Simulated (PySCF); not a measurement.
Isomers of C5H9N, mass 83.073 u with the commonest isotopes. Computed with PySCF 2.14.0, PBE0-D3(BJ)/def2-SVP geometry optimisation, gas phase. One conformer each, none proved a minimum here; rigid rotors.

Question: Order these by rotational constant B, smallest first.
A. `[H]/[N:6]=[CH:5]/[CH2:4][C:2](=[CH2:1])[CH3:3]` with C1–C2–C4–C5 -105°, C2–C4–C5–N6 -113°
B. `[CH:1]#[C:2][CH2:3][NH:4][CH2:5][CH3:6]` with C2–C3–N4–C5 -176°, C3–N4–C5–C6 179°
C. `[CH2:1]=[CH:2][C@:3]1([CH3:4])[CH2:5][NH:6]1` with C1–C2–C3–C4 0°
D. `[CH2:1]=[CH:2][CH2:3][CH2:4][N:5]=[CH2:6]` with C1–C2–C3–C4 -119°, C2–C3–C4–N5 -65°, C3–C4–N5–C6 125°
E. `[CH:1]#[C:2][CH2:3][N:4]([CH3:5])[CH3:6]` with C2–C3–N4–C5 -62°

Answer: B (1415 MHz), D (1985 MHz), E (2163 MHz), A (2270 MHz), C (2982 MHz).

Question: Order these by radius of gyration √(Σ m r²/M), smallest first.
A. `[CH2:1]=[CH:2][CH2:3][CH2:4][N:5]=[CH2:6]` with C1–C2–C3–C4 -119°, C2–C3–C4–N5 -65°, C3–C4–N5–C6 125°
B. `[CH2:1]=[CH:2][C@:3]1([CH3:4])[CH2:5][NH:6]1` with C1–C2–C3–C4 0°
C. `[CH:1]#[C:2][CH2:3][NH:4][CH2:5][CH3:6]` with C2–C3–N4–C5 -176°, C3–N4–C5–C6 179°
D. `[H]/[N:6]=[CH:5]/[CH2:4][C:2](=[CH2:1])[CH3:3]` with C1–C2–C4–C5 -105°, C2–C4–C5–N6 -113°

Answer: B (1.677 Å), D (1.846 Å), A (1.925 Å), C (2.153 Å).

Question: Order these by out-of-plane moment Σ m c² = (Ia + Ib − Ic)/2, largest first.
A. `[CH:1]#[C:2][CH2:3][NH:4][CH2:5][CH3:6]` with C2–C3–N4–C5 -176°, C3–N4–C5–C6 179°
B. `[CH:1]#[C:2][CH2:3][N:4]([CH3:5])[CH3:6]` with C2–C3–N4–C5 -62°
C. `[CH2:1]=[CH:2][CH2:3][CH2:4][N:5]=[CH2:6]` with C1–C2–C3–C4 -119°, C2–C3–C4–N5 -65°, C3–C4–N5–C6 125°
D. `[H]/[N:6]=[CH:5]/[CH2:4][C:2](=[CH2:1])[CH3:3]` with C1–C2–C4–C5 -105°, C2–C4–C5–N6 -113°
E. `[CH2:1]=[CH:2][C@:3]1([CH3:4])[CH2:5][NH:6]1` with C1–C2–C3–C4 0°

Answer: E (19.43 u·Å²), D (16.10 u·Å²), C (14.43 u·Å²), B (9.27 u·Å²), A (5.26 u·Å²).

```json
{"SMILES": "C=C[C@]1(C)CN1", "point group": "C1", "Ia (u·Å²)": "83.49", "Ib (u·Å²)": "169.46", "Ic (u·Å²)": "214.09", "κ": "-0.66", "μa (D)": "0.63", "μb (D)": "0.82", "μc (D)": "0.76"}
{"SMILES": "[H]/N=C/CC(=C)C", "point group": "C1", "Ia (u·Å²)": "76.46", "Ib (u·Å²)": "222.68", "Ic (u·Å²)": "266.93", "κ": "-0.84", "μa (D)": "0.44", "μb (D)": "0.78", "μc (D)": "1.12"}
{"SMILES": "C#CCNCC", "point group": "–", "Ia (u·Å²)": "33.12", "Ib (u·Å²)": "357.14", "Ic (u·Å²)": "379.75", "κ": "-0.99", "μa (D)": "0.65", "μb (D)": "0.39", "μc (D)": "0.84"}
{"SMILES": "C#CCN(C)C", "point group": "C1", "Ia (u·Å²)": "62.10", "Ib (u·Å²)": "233.64", "Ic (u·Å²)": "277.21", "κ": "-0.89", "μa (D)": "0.63", "μb (D)": "0.11", "μc (D)": "0.53"}
{"SMILES": "C=CCCN=C", "point group": "C1", "Ia (u·Å²)": "67.53", "Ib (u·Å²)": "254.64", "Ic (u·Å²)": "293.30", "κ": "-0.91", "μa (D)": "0.13", "μb (D)": "0.23", "μc (D)": "1.19"}
```

Run times: 5 timed runs behind this (PBE0-D3(BJ)/def2-SVP geometry optimisation; inputs of 15 atoms) took 23 to 50 s of wall time each (median 30 s), on one thread of Arm Neoverse N1 (where recorded). Some hosts were shared with other jobs, which can slow a run.
